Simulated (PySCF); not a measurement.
Deprotonation sites of 3-methyl-2-butanol

Molecule: 3-methyl-2-butanol, `CC(C)[C@H](C)O` (C5H12O). Non-hydrogen atoms are numbered in `[CH3:1][CH:2]([CH3:3])[C@H:4]([CH3:5])[OH:6]`.

Computed at ωB97X-D3(BJ)/ma-def2-TZVP // PBE0-D3(BJ)/ma-def2-SVP with PySCF (density fitting, grid level 2). The prefix ma- adds one diffuse s and one diffuse p function on all atoms but H. ωB97X-D3(BJ) is ωB97X-V with D3(BJ) in place of VV10. Thermal corrections: GFN2-xTB frequencies, unscaled, ideal gas at 298.15 K and 1 bar, quasi-RRHO entropy. These were taken at the GFN2-xTB minima.

```tsv
site	product	ΔH(acid) / kcal/mol	ΔG(acid) / kcal/mol	gas share	above best in DMSO / kcal/mol
O6 (hydroxyl oxygen)	CC(C)C(C)[O-]	377.3	369.9	> 99.9 %	0.00
C5 (methyl carbon)	[CH2-]C(O)C(C)C	401.3	393.4	< 0.1 %	29.98
C1 (methyl carbon)	[CH2-]C(C)C(C)O	413.5	405.8	< 0.1 %	36.38
C4 (methine carbon)	C[C-](O)C(C)C	414.6	405.9	< 0.1 %	41.02
C2 (methine carbon)	C[C-](C)C(C)O	415.3	407.4	< 0.1 %	41.56
```

ΔH and ΔG refer to AH → A⁻ + H⁺ in the gas phase. Shares are Boltzmann weights among the listed products; an error of 10 kJ/mol changes a ratio about 56-fold. Sites whose products fell apart, merged with another or lost in a GFN2-xTB screen aren't listed. Values in solvent are IEF-PCM free energies relative to the most favourable product.

Among these, O6 (hydroxyl oxygen) wins by 23.5 kcal/mol in gas-phase free energy over C5.

In DMSO the product from O6 is solvated 59.6 kcal/mol more strongly than the parent (electrostatics only).

Vertical detachment energies of the anions: `C[C-](O)C(C)C` 0.36 eV, `C[C-](C)C(C)O` 0.17 eV, `[CH2-]C(O)C(C)C` 0.99 eV, `[CH2-]C(C)C(C)O` 0.50 eV.

Caveats: `C[C-](C)C(C)O` holds its electron weakly or not at all, so its value hangs on the basis; the order of C1 and C4, of C4 and C2 is undecided: the gaps lie inside the method's error (some 10 kJ/mol, one structure a species).

Timing: the PySCF run behind this (18 atoms in its input) took 14 min on one thread of Arm Neoverse V1, with a peak memory of 1.6 GiB. The host was shared, so the time is rough.
